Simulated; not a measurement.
**Li₃Bi (Fm-3m, No. 225; cell taken from a computed entry)**

All values below come from PBEsol (plane waves, PAW).

Numerical settings: plane-wave cutoff 500 eV, 14×14×14 k mesh, Fermi–Dirac smearing 0.1 eV, scalar-relativistic PAW data made under PBE.

Cell (relaxed at this level):

```cif
data_BiLi3
_chemical_formula_sum 'Li3 Bi1'
_space_group_name_H-M_alt 'P 1'
_space_group_IT_number 1
_cell_length_a 4.70475
_cell_length_b 4.70475
_cell_length_c 4.70475
_cell_angle_alpha 60.000
_cell_angle_beta 60.000
_cell_angle_gamma 60.000
loop_
_space_group_symop_operation_xyz
  'x, y, z'
loop_
_atom_site_label
_atom_site_type_symbol
_atom_site_fract_x
_atom_site_fract_y
_atom_site_fract_z
_atom_site_occupancy
Li1 Li 0.75000 0.75000 0.75000 1
Li2 Li 0.25000 0.25000 0.25000 1
Li3 Li 0.50000 0.50000 0.50000 1
Bi1 Bi 0.00000 0.00000 0.00000 1
```

For Li₃Bi (Fm-3m, No. 225; cell taken from a computed entry), the band gap is 0.39 eV (on the SCF k mesh).

Note: the relaxation could not lower the start's symmetry, so the cell can be a saddle point above a distorted one.

Spin–orbit coupling is not included; with these elements it can move the gap by several tenths of an eV or more.

Static lattice: no zero-point or thermal effects.
